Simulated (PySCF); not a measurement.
# Indirect couplings

Molfile (atoms numbered from 1):
```
C5H8O
     RDKit          3D

 14 15  0  0  0  0  0  0  0  0999 V2000
   -1.0129   -0.5398   -0.3395 C   0  0  0  0  0  0  0  0  0  0  0  0
   -0.8927    0.5979    0.6879 C   0  0  0  0  0  0  0  0  0  0  0  0
    0.5141    1.1077    0.4912 C   0  0  2  0  0  0  0  0  0  0  0  0
    0.8693    1.2829   -0.8693 O   0  0  0  0  0  0  0  0  0  0  0  0
    1.2931    0.0938   -0.2228 C   0  0  2  0  0  0  0  0  0  0  0  0
    0.4106   -1.0966   -0.5073 C   0  0  0  0  0  0  0  0  0  0  0  0
   -1.7385   -1.3093   -0.0392 H   0  0  0  0  0  0  0  0  0  0  0  0
   -1.3528   -0.1250   -1.2988 H   0  0  0  0  0  0  0  0  0  0  0  0
   -0.9906    0.2252    1.7220 H   0  0  0  0  0  0  0  0  0  0  0  0
   -1.6551    1.3800    0.5466 H   0  0  0  0  0  0  0  0  0  0  0  0
    0.9659    1.8140    1.1980 H   0  0  0  0  0  0  0  0  0  0  0  0
    2.3764   -0.0191   -0.0972 H   0  0  0  0  0  0  0  0  0  0  0  0
    0.6308   -1.8836    0.2343 H   0  0  0  0  0  0  0  0  0  0  0  0
    0.5825   -1.5282   -1.5058 H   0  0  0  0  0  0  0  0  0  0  0  0
  1  2  1  0
  2  3  1  0
  3  4  1  0
  4  5  1  0
  5  6  1  0
  6  1  1  0
  5  3  1  0
  1  7  1  0
  1  8  1  0
  2  9  1  0
  2 10  1  0
  3 11  1  1
  5 12  1  1
  6 13  1  0
  6 14  1  0
M  END
```

Indirect spin–spin couplings were computed at B3LYP/pcJ-1 (without the spin–dipole term) (PySCF 2.14.0 with density-fitted response routines) on a PBE0-D3(BJ)/def2-SVP structure, for the isolated molecule, without vibrational or relativistic corrections. Couplings are averaged over pairs made equivalent by symmetry, fast rotation or ring inversion, so a value needn't be that of the named pair in this geometry, while other rotamers aren't included; one pair stands for each set, and the list holds a selection of those of at least 0.8 Hz over up to four bonds, among pairs with at least one C or H atom (others weren't computed).

Isotopes: 13C, 1H, 17O. Couplings to quadrupolar nuclei such as 17O and 33S are rarely resolved in practice.

| pair | bonds | J (Hz) |
| --- | --- | --- |
| C1, C2 | 1 | ? |
| C1, H7 | 1 | 138.2 |
| C1, H8 | 1 | ? |
| C2, C3 | 1 | 44.4 |
| C2, H9 | 1 | 130.4 |
| C2, H10 | 1 | 139.5 |
| C3, O4 | 1 | 28.0 |
| C3, C5 | 1 | ? |
| C3, H11 | 1 | 189.2 |
| C1, H9 | 2 | -4.1 |
| C2, O4 | 2 | -2.2 |
| C2, H7 | 2 | -1.2 |
| C2, H8 | 2 | -4.6 |
| C2, H11 | 2 | ? |
| C3, H10 | 2 | -5.0 |
| H7, H8 | 2 | ? |
| H9, H10 | 2 | -14.7 |
| C1, O4 | 3 | -2.1 |
| C1, H11 | 3 | ? |
| C2, H14 | 3 | 7.1 |
| C3, H14 | 3 | 8.4 |
| O4, H9 | 3 | ? |
| H7, H9 | 3 | 9.1 |
| H8, H9 | 3 | 12.2 |
| H9, H11 | 3 | 1.5 |
| H11, H12 | 3 | ? |

Q: Estimate the withheld couplings, with signs.

A: 
- 1J(C1,C2) = 34.9 Hz (bond length 1.538 Å)
- 1J(C1,H8) = 139.1 Hz (bond length 1.099 Å, sp3 carbon)
- 1J(C3,C5) = 28.3 Hz (bond length 1.464 Å)
- 2J(C2,H11) = 10.2 Hz (angle at C3 121°)
- 2J(H7,H8) = -14.0 Hz (angle at C1 107°)
- 3J(C1,H11) = 4.6 Hz (dihedral angle 169°)
- 3J(O4,H9) = -3.3 Hz (dihedral angle 164°)
- 3J(H11,H12) = 2.6 Hz (dihedral angle 0°)

Cost: the B3LYP/pcJ-1 indirect spin-spin coupling run behind this (14 atoms in its input) needed 29 s of wall time on one thread of Arm Neoverse V1, with a peak memory of 0.96 GiB. The host was shared with other jobs.
